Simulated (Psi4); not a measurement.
**BP86/6-31G(d) (spherical functions, sweep point 4) run of OF2 (oxygen difluoride)**

Aim: the vertical electron affinity of OF2 (oxygen difluoride) at BP86/6-31G* (spherical functions, sweep point 4), from 2 runs. 

The calculation is run with Psi4 1.11.

4 further runs of the same task are left out: 4 set aside as unsound or not needed.

### 1 Starting point

OF2: 3 atoms, total charge 0, spin state singlet. As SMILES, `FOF`. The shape is that of a PBE0-D4/def2-TZVP optimisation.

Bond lengths: F1–O2 1.381 Å, O2–F3 1.381 Å. Angles: F1–O2–F3 103.9°.

### 2 The energy at BP86/6-31G(d) (spherical functions, sweep point 4)

Contents of calc.dat:

```
memory 1600 MB

molecule {
  F      1.80145702    -0.64243129     0.92269657
  O      0.00098266     1.06563546     0.11723861
  F     -1.80243967    -0.42322306    -1.03993518
  units bohr
  symmetry c1
}

set reference rks
set puream true
set scf_type pk
set dft_radial_points 50
set dft_spherical_points 194

e_tot = energy("bp86/6-31G*")
```

The run is started by

```sh
$ psi4 calc.dat calc.out -n 1
```

calc.out:

```text
[...]
  Running in c1 symmetry.
[...]
  Nuclear repulsion =   74.899326465637344
[...]
  Multiplicity = 1
[...]
  Nalpha       = 13
  Nbeta        = 13
[...]
    Number of basis functions: 42
[...]
   @RKS iter   1:  -274.63911774030618   -2.43363e-01   6.12856e-03 ADIIS/DIIS
[...]
   @RKS iter   7:  -274.66097603876256   -2.72614e-08   7.88876e-07 DIIS
[...]
    Orbital Energies [Eh]
    ---------------------
    Doubly Occupied:
       1A    -24.361883     2A    -24.361867     3A    -18.986776
       4A     -1.241501     5A     -1.123754     6A     -0.842885
       7A     -0.565167     8A     -0.508647     9A     -0.469089
      10A     -0.375803    11A     -0.375248    12A     -0.363927
      13A     -0.252695
[...]
  @RKS Final Energy:  -274.66097603876256
   => Energetics <=
    Nuclear Repulsion Energy =             74.8993264656373441
    One-Electron Energy =                -530.4657068458641334
    Two-Electron Energy =                 210.2498983566914319
    DFT Exchange-Correlation Energy =     -29.3444940152271805
    Empirical Dispersion Energy =           0.0000000000000000
    VV10 Nonlocal Energy =                  0.0000000000000000
    Total Energy =                       -274.6609760387625556
[...]
 Multipole Moments:
 ------------------------------------------------------------------------------------
     Multipole            Electronic (a.u.)      Nuclear  (a.u.)        Total (a.u.)
 ------------------------------------------------------------------------------------
 L = 1.  Multiply by 2.5417464519 to convert [e a0] to [Debye]
 Dipole X            :         -0.0230770            0.0256463            0.0025693
 Dipole Y            :         -0.4295500            0.4778271            0.0482771
 Dipole Z            :         -0.0000000            0.0000000           -0.0000000
 Magnitude           :                                                    0.0483454
[...]
```

Run time: 2.8 s. Hardware: 1 thread of Intel Xeon at 2.70GHz, shared host; peak memory 0.23 GiB.

### 3 The doublet anion

Contents of input.dat:

```
memory 1.6 GB

molecule {
  -1 2
  F      1.80145702    -0.64243129     0.92269657
  O      0.00098266     1.06563546     0.11723861
  F     -1.80243967    -0.42322306    -1.03993518
  units au
  symmetry c1
}

set {
  basis 6-31G*
  reference uks
  puream true
  scf_type pk
  dft_radial_points 50
  dft_spherical_points 194
  maxiter 100
}

e, wfn = energy("bp86", return_wfn=True)
```

The run is started by

```sh
$ psi4 -i input.dat -o output.dat -n 1
```

output.dat:

```text
[...]
  Running in c1 symmetry.
[...]
  Nuclear repulsion =   74.899326465637344
[...]
  Multiplicity = 2
[...]
  Nalpha       = 14
  Nbeta        = 13
[...]
    Number of basis functions: 42
[...]
   @UKS iter   1:  -274.46679420030955   -7.10397e-02   1.29310e-02 DIIS/ADIIS
[...]
   @UKS iter   9:  -274.56860722147439   -1.80734e-09   3.00885e-07 DIIS
[...]
   @S^2 Observed:                7.514426963E-01
[...]
    Orbital Energies [Eh]
    ---------------------
    Alpha Occupied:
       1A    -23.928278     2A    -23.928257     3A    -18.496554
       4A     -0.824605     5A     -0.721960     6A     -0.443445
       7A     -0.164546     8A     -0.116530     9A     -0.075358
      10A      0.009642    11A      0.011456    12A      0.025281
      13A      0.149165    14A      0.296944
    Alpha Virtual:
      15A      0.327392    16A      1.075408    17A      1.090617
      18A      1.149022    19A      1.289620    20A      1.348901
      21A      1.442456    22A      1.453786    23A      1.474970
      24A      1.491949    25A      1.573060    26A      1.733649
[...]
  @UKS Final Energy:  -274.56860722147439
   => Energetics <=
    Nuclear Repulsion Energy =             74.8993264656373441
    One-Electron Energy =                -541.0479623453460363
    Two-Electron Energy =                 221.4837129800073967
    DFT Exchange-Correlation Energy =     -29.9036843217730670
    Empirical Dispersion Energy =           0.0000000000000000
    VV10 Nonlocal Energy =                  0.0000000000000000
    Total Energy =                       -274.5686072214743945
[...]
 Multipole Moments:
 ------------------------------------------------------------------------------------
     Multipole            Electronic (a.u.)      Nuclear  (a.u.)        Total (a.u.)
 ------------------------------------------------------------------------------------
 L = 1.  Multiply by 2.5417464519 to convert [e a0] to [Debye]
 Dipole X            :         -0.0302966            0.0256463           -0.0046503
 Dipole Y            :         -0.5656512            0.4778271           -0.0878241
 Dipole Z            :          0.0000000            0.0000000            0.0000000
 Magnitude           :                                                    0.0879472
[...]
```

It took 3.3 s on 1 thread of Intel Xeon at 2.70GHz, shared host; peak memory 0.23 GiB.

### 4 What came out

Level: BP86/6-31G* (spherical functions, sweep point 4).

| quantity | value |
| --- | --- |
| singlet OF2: total energy | -274.66098 Eh |
| singlet OF2: dipole moment | 0.12 D |
| singlet OF2: HOMO energy | -6.88 eV |
| singlet OF2: LUMO energy | -3.02 eV |
| singlet OF2: HOMO–LUMO gap | 3.86 eV |
| doublet anion: total energy | -274.56861 Eh |
| doublet anion: HOMO energy (highest over α and β) | 8.08 eV |
| doublet anion: LUMO energy (lowest over α and β) | 8.91 eV |
| doublet anion: ⟨S²⟩ | 0.751 |
| vertical electron affinity (to the doublet anion) | -2.513 eV |

The anion lies 2.51 eV (58 kcal/mol) above the neutral: the electron isn't bound at this level, and such a value depends on the basis. Without diffuse functions anions come out too high. The HOMO (doublet anion) lies at positive energy, 8.08 eV, as semi-local functionals often give for anions; only total energies tell whether the electron is bound.
